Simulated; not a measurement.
Job for the program: R-CCSD(T)/cc-pVQZ on CH2O2 (SMILES O=CO), a point of a torsion scan.

Input:
```yaml
crystal:
  periodic: [false, false, false]
  atoms:
    - {symbol: O, position_ang: [-0.80248028, 1.09729565, -0.24123521]}
    - {symbol: C, position_ang: [-0.41731537, 0.01061896, 0.05947176]}
    - {symbol: O, position_ang: [0.78404651, -0.49361441, -0.21152045]}
    - {symbol: H, position_ang: [-1.07050641, -0.78607212, 0.45401862]}
    - {symbol: H, position_ang: [1.49001411, 0.16394493, -0.12093481]}
basis:
  gaussian:
    orbitals: cc-pVQZ
magnetization: {spin_polarized: false}
correlation: {method: ccsd_t, electrons: outside_noble_gas}
scf: {lower_state_search: off}
```

The head of its log:

```
WARN dft: RAYON_NUM_THREADS=2 ignored (pool sized by the plan → 2); use --threads N
Functional definition: HF
these checks for a lower state are left out or cut short: stability, starts, cluster_reference, orbital_swaps, neighbouring_geometries, increment
integrals: 1.17 GiB planned
1366 factors; integrals over basis functions are off by at most 8.3e-4 eV
mean field: 0.64 GiB planned
mean field evaluation 1: about -5135.8562 eV, gradient 4.1e1 eV
mean field evaluation 2: about -5135.8569 eV, gradient 4.1e1 eV
mean field evaluation 4: about -5138.8036 eV, gradient 3.5e0 eV
mean field evaluation 8: about -5138.8479 eV, gradient 4.6e-1 eV
mean field -5138.84979510 eV, -188.8492467323 hartree, gradient 1.5e-6 eV, S^2 0.000000; 0 other end points of the search recorded, 0 dependent functions left out
3 core orbitals not correlated
reference -5138.84979510 eV, -188.8492467323 hartree; 9, 9 occupied and 213, 213 virtual orbitals, 1366 factors
```

**Question.** Predict the final total energy.

**Answer.** -189.5533 hartree (reference determinant -188.8492, T1 diagnostic 0.015).
